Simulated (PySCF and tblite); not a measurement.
Values are calculated unless marked as measured or tabulated.
Stationary points of C5H11N at GFN2-xTB, in Å:

Structure A

```
 1 C    -0.733   -1.015   -0.550
 2 C    -1.400    0.264   -0.050
 3 C    -0.403    1.428   -0.135
 4 N     0.800    1.102    0.564
 5 C     1.479   -0.091    0.163
 6 C     0.533   -1.297    0.256
 7 H    -0.468   -0.894   -1.604
 8 H    -1.425   -1.857   -0.471
 9 H    -2.288    0.488   -0.644
10 H    -1.705    0.131    0.990
11 H    -0.838    2.333    0.293
12 H    -0.188    1.624   -1.202
13 H     1.155    1.684    1.291
14 H     1.827   -0.003   -0.883
15 H     2.353   -0.243    0.798
16 H     0.267   -1.462    1.302
17 H     1.032   -2.192   -0.118
```

Structure B

```
 1 C    -0.735   -1.008   -0.506
 2 C    -1.369    0.303   -0.045
 3 C    -0.356    1.445   -0.190
 4 N     0.884    1.199    0.522
 5 C     1.495   -0.049    0.103
 6 C     0.563   -1.257    0.261
 7 H    -0.516   -0.946   -1.574
 8 H    -1.429   -1.838   -0.353
 9 H    -2.263    0.521   -0.632
10 H    -1.666    0.216    1.004
11 H    -0.781    2.382    0.178
12 H    -0.103    1.576   -1.247
13 H     0.694    1.159    1.521
14 H     1.772    0.062   -0.950
15 H     2.410   -0.194    0.683
16 H     0.338   -1.402    1.321
17 H     1.056   -2.158   -0.107
```

Structure C

```
 1 C    -0.731   -1.024   -0.574
 2 C    -1.409    0.243   -0.060
 3 C    -0.416    1.403   -0.072
 4 N     0.722    1.061    0.760
 5 C     1.438   -0.088    0.237
 6 C     0.515   -1.303    0.261
 7 H    -0.446   -0.886   -1.620
 8 H    -1.420   -1.869   -0.521
 9 H    -2.275    0.492   -0.676
10 H    -1.745    0.083    0.965
11 H    -0.883    2.302    0.336
12 H    -0.120    1.612   -1.118
13 H     1.348    1.856    0.840
14 H     1.790    0.077   -0.799
15 H     2.312   -0.266    0.869
16 H     0.222   -1.498    1.294
17 H     1.046   -2.177   -0.121
```

Geometries: GFN2-xTB; energies: PBE0/pcSseg-1 + D3(BJ); zero-point and thermal terms from GFN2-xTB harmonic modes (soft modes blended into free rotors).

Which structure is a saddle point, and along which motion?

A: one imaginary mode (696i cm⁻¹ at GFN2-xTB, mostly on H13, N4), along the pyramidal inversion at N4.

Give their symmetry and energies above the lowest.

A Cs, 5.1 kcal/mol; B Cs, 0.8 kcal/mol; C Cs, 0.0 kcal/mol.

Timing: the run behind this (17 atoms in its input) took 89 s of wall time on one thread of Arm Neoverse N1, with a peak memory of 0.76 GiB. The host was shared, so the time is rough.
